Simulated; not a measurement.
Molecule: C6H12, charge 0, multiplicity 1. SMILES: C1CCCC1C
Geometry from a B3LYP-D3(BJ)/def2-TZVP optimisation:
```xyz
18

C      2.0463    -0.8288     0.2504
C      0.5927    -0.4163     0.4259
C     -0.3572    -0.9452    -0.6555
C     -1.6315    -0.0931    -0.5111
C     -1.1740     1.2371     0.1521
C      0.3448     1.0957     0.3621
H      2.4310    -0.4810    -0.7123
H      2.6786    -0.4057     1.0342
H      2.1596    -1.9147     0.2818
H      0.2371    -0.7790     1.3987
H      0.1012    -0.7800    -1.6362
H     -0.5489    -2.0159    -0.5666
H     -2.1194     0.0727    -1.4720
H     -2.3578    -0.6017     0.1251
H     -1.4197     2.1069    -0.4577
H     -1.6782     1.3740     1.1103
H      0.8868     1.5040    -0.4973
H      0.7029     1.6231     1.2480
```
Charge 0, spin multiplicity 1.


Wanted: enthalpy of formation at 298 K (from the atomisation energy, B3LYP-D3(BJ)/def2-TZVP harmonic zero-point and thermal terms from the program, and the atoms' enthalpies of formation in the G2/97 table; no spin-orbit terms, and no core term in the frozen-core levels), in kcal/mol. Cores are frozen in the correlated levels unless marked. Open shells are spin-unrestricted. Spin-orbit coupling is left out. No relativistic terms. The coupled-cluster limit lacks core correlation, which all-electron functionals hold. CBS marks a two-point X^-3 extrapolation of the correlation energy; Hartree-Fock from the larger set.

Measured: -25.4 kcal/mol (CRC Handbook, as tabulated in the package chemicals); it holds spin-orbit and relativistic effects, and any other conformers, which these rows lack, and core correlation, which the frozen-core levels lack. This is an older compilation, not checked against later work.

```
level                                         program  enthalpy of formation at 298 K (kcal/mol)  error against measurement
-------------------------------------  --------------  -----------------------------------------  -------------------------
BLYP-D3(BJ)/def2-TZVPD                unnamed + dftd3                                       -8.5                       16.9
LC-wPBE-D4/def2-TZVPD                 unnamed + dftd4                                      -34.7                       -9.3
RI-MP2/aug-cc-pVTZ                            unnamed                                      -10.7                       14.7
SCS-MP2/aug-cc-pVTZ                           unnamed                                       -5.4                       20.0
CCSD/STO-3G                                   unnamed                                     -125.7                     -100.3
CCSD/6-31G                                    unnamed                                      198.0                      223.4
CCSD/aug-cc-pVTZ                              unnamed                                       28.1                       53.5
CCSD(T)/cc-pVTZ                               unnamed                                       13.5                       38.9
CCSD(T) with core electrons/cc-pwCVTZ         unnamed                                        5.8                       31.2
CCSD(T)/CBS(cc-pVTZ,cc-pVQZ)                  unnamed                                      -21.4                        4.0
```

Nearest to the measured value here: CCSD(T)/CBS(cc-pVTZ,cc-pVQZ); farthest: CCSD/6-31G.
